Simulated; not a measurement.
Results of RPBE (plane waves, PAW) for tetradymite Bi2Se3.

Numerical settings: plane-wave cutoff 520 eV, 10×10×10 k mesh, Fermi–Dirac smearing 0.01 eV, scalar-relativistic PAW data made under PBE.

Cell (relaxed at this level):

```xyz
5
Lattice="12.1184 -2.1164 0.2856 12.1184 2.1164 0.2856 11.6630 0.0000 3.9229" Properties=species:S:1:pos:R:3 pbc="T T T"
Bi    13.9223     0.0000     1.7429
Bi    21.9775     0.0000     2.7513
Se     0.0000     0.0000     0.0000
Se     8.4643     0.0000     1.0596
Se    27.4354     0.0000     3.4346
```

Problem. Predict the bulk modulus, band gap and smallest direct gap on the k points sampled.

Solution. 
bulk modulus: 1.76 GPa
band gap: 0.88 eV
smallest direct gap on the k points sampled: 1.19 eV

Note: for a layered or molecular solid the relaxed cell lies over 5 % above the published volume, where the minimum can be shallow; the cell comes from a level without a dispersion term, which matters for the spacing of layers, chains or molecules; the bulk modulus comes from volumes at which shape and atoms were relaxed.

Spin–orbit coupling is not included; with these elements it can move the gap by several tenths of an eV or more.

The computed numbers hold no vibrational or temperature effects.

Cost on a shared machine: around 50 core-minutes (rough).

The program is a first-principles code.
